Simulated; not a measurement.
H6Si2, triplet, at the geometry of the source list (a higher spin typed on purpose: for a closed-shell molecule this is an excited state). Base run: B3LYP/cc-pVDZ.

The input:
Input:
```yaml
crystal:
  periodic: [false, false, false]
  atoms:
    - {symbol: Si, position_ang: [-1.14690000, 0.11660000, -0.01720000]}
    - {symbol: Si, position_ang: [1.14690000, -0.11660000, 0.01720000]}
    - {symbol: H, position_ang: [-1.78900000, -0.78290000, -0.98080000]}
    - {symbol: H, position_ang: [-1.56870000, 1.47340000, -0.37910000]}
    - {symbol: H, position_ang: [-1.76070000, -0.17030000, 1.28310000]}
    - {symbol: H, position_ang: [1.56870000, -1.47340000, 0.37910000]}
    - {symbol: H, position_ang: [1.78900000, 0.78290000, 0.98080000]}
    - {symbol: H, position_ang: [1.76070000, 0.17030000, -1.28310000]}
basis:
  gaussian:
    orbitals: cc-pVDZ
hamiltonian:
  xc: b3lyp
magnetization: {spin_polarized: true, initial_magnetization: 2}
```

The base run was repeated with changes; each row names its change, and settings that it needs were set with it.

```csv
change,basis functions,E (Eh),core-seconds (rough),outcome
base,66,-582.35548,20,converged
basis = def2-QZVPP,-,-,-,cut at the time limit
basis = STO-3G,24,-575.52871,0.4,converged
basis = pcseg-0,38,-581.59696,6,converged
basis = 6-31G,38,-582.24818,3,converged
basis = def2-SV(P),48,-582.16885,9,converged
basis = 6-31+G*,58,-582.32595,20,converged
basis = def2-SVPD,96,-582.18898,20,converged
"basis = 6-311+G(2d,p)",106,-582.39715,20,converged
basis = def2-TZVP,110,-582.40047,20,converged
basis = pcseg-2,152,-582.41147,60,converged
basis = cc-pV(T+d)Z,162,-582.41028,30,converged
basis = def2-TZVPP,168,-582.40205,30,converged
```

Totals compare only among sets that treat the same electrons; sets with core potentials leave the core out.
